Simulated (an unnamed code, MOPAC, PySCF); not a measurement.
Complex: H2O (SMILES O) (first 3 atoms) with C2H2 (SMILES C#C); geometry from B3LYP-D3(BJ)/def2-TZVP, rigid monomers moved along the line of their centres of mass till O1···H6 is 3.01 Å.
(charge 0, multiplicity 1):
```xyz
7

O      0.085    -0.311    -0.110
H      0.944    -0.138    -0.509
H     -0.540     0.245    -0.587
C     -0.087    -0.074     3.961
C     -0.120     0.072     5.150
H     -0.055    -0.197     2.899
H     -0.151     0.197     6.205
```

Counterpoise-corrected where a basis set is named; no monomer relaxation. Rows marked so take none.

Cores are frozen in the correlated methods. CBS(a, b) extrapolates the correlation energy as X⁻³ and adds the Hartree–Fock energy of set b. Rows in 3-21G, 6-311+G**, 6-31G*, STO-3G carry no dispersion term and start afresh at each structure (6-31G* with six Cartesian d functions). The state that AM1, PM7 reach isn't checked; PM7 holds dispersion and hydrogen-bond terms.

Run with the unnamed code with Gaussian orbitals; MOPAC for AM1, PM7 (differences of heats of formation); PySCF for 3-21G rows, 6-311+G** rows, 6-31G* rows, STO-3G rows, the dispersion terms.

Other levels give for the interaction energy: PBE/def2-TZVPPD -1.51; B3LYP/def2-TZVPPD -1.30; B3LYP-D3(BJ)/def2-TZVPPD -1.57; wB97M-V/def2-TZVPPD -1.59; CCSD(T)/CBS(aug-cc-pVDZ, aug-cc-pVTZ) -1.61 kcal/mol.

Common cheap choices:

```
level                              interaction energy (kcal/mol)  less -1.61 (CCSD(T)/CBS(aug-cc-pVDZ, aug-cc-pVTZ))
---------------------------------  -----------------------------  --------------------------------------------------
AM1                                                        -0.68                                                0.93
PM7                                                        -0.83                                                0.79
HF/STO-3G (no counterpoise)                                -0.83                                                0.78
HF/3-21G (no counterpoise)                                 -3.41                                               -1.80
B3LYP/3-21G (no counterpoise)                              -3.92                                               -2.30
B3LYP/6-31G* (no counterpoise)                             -2.48                                               -0.87
B3LYP/6-311+G** (no counterpoise)                          -1.70                                               -0.09
M06-2X/6-31G* (no counterpoise)                            -2.46                                               -0.84
```
